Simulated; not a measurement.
Job for the program: R-B97M-V/def2-TZVPPD on H2S (SMILES S) with ghost functions. Files ending in .json are basis or fitting sets from the Basis Set Exchange.

Input:
```yaml
crystal:
  periodic: [false, false, false]
  atoms:
    - {symbol: S, position_ang: [0.17902421, 0.15321057, -0.49990647]}
    - {symbol: H, position_ang: [0.31789063, -1.17979088, -0.42046149]}
    - {symbol: H, position_ang: [0.66804189, 0.33445388, 0.73996336]}
basis:
  gaussian:
    orbitals: def2-TZVPPD.json
    ghost_atoms:
      - {symbol: C, position_ang: [-1.23713562, -0.30545990, 3.08803861]}
      - {symbol: C, position_ang: [0.01971621, -0.04084957, 3.28484105]}
      - {symbol: C, position_ang: [1.28086196, 0.22725226, 3.46358793]}
      - {symbol: H, position_ang: [-1.89337951, -0.56427196, 3.91086375]}
      - {symbol: H, position_ang: [-1.66220434, -0.27035627, 2.09108748]}
      - {symbol: H, position_ang: [1.61887147, 1.23771054, 3.66370522]}
      - {symbol: H, position_ang: [2.03322269, -0.55256754, 3.42963490]}
hamiltonian:
  xc: {name: B97M-V}
scf: {lower_state_search: off}
```

It printed:

```
WARN dft: RAYON_NUM_THREADS=1 ignored (pool sized by the plan → 1); use --threads N
Functional definition: B97M-V
these checks for a lower state are left out or cut short: stability, starts, cluster_reference, orbital_swaps, neighbouring_geometries, increment
integrals: 0.19 GiB planned
1112 factors; their error is unknown
mean field: 1.39 GiB planned
mean field evaluation 1: about -10865.0274 eV, gradient 1.4e1 eV
mean field evaluation 2: about -10865.1497 eV, gradient 1.4e1 eV
mean field evaluation 4: about -10865.6003 eV, gradient 7.2e-1 eV
mean field evaluation 8: about -10865.5909 eV, gradient 6.0e-3 eV
mean field -10865.59088268 eV, -399.3030999765 hartree, gradient 7.2e-6 eV, S^2 0.000000; 0 other end points of the search recorded, 0 dependent functions left out
reference -10865.59095802 eV, -399.3031027453 hartree; 9, 9 occupied and 255, 255 virtual orbitals, 1112 factors
Total energy: -10865.59095802 eV, -399.3031027453 hartree
Checks for a lower state left out: stability, starts, cluster_reference, orbital_swaps, neighbouring_geometries, increment
```

The run converged.

Cost: about 5 core-seconds (a rough figure).
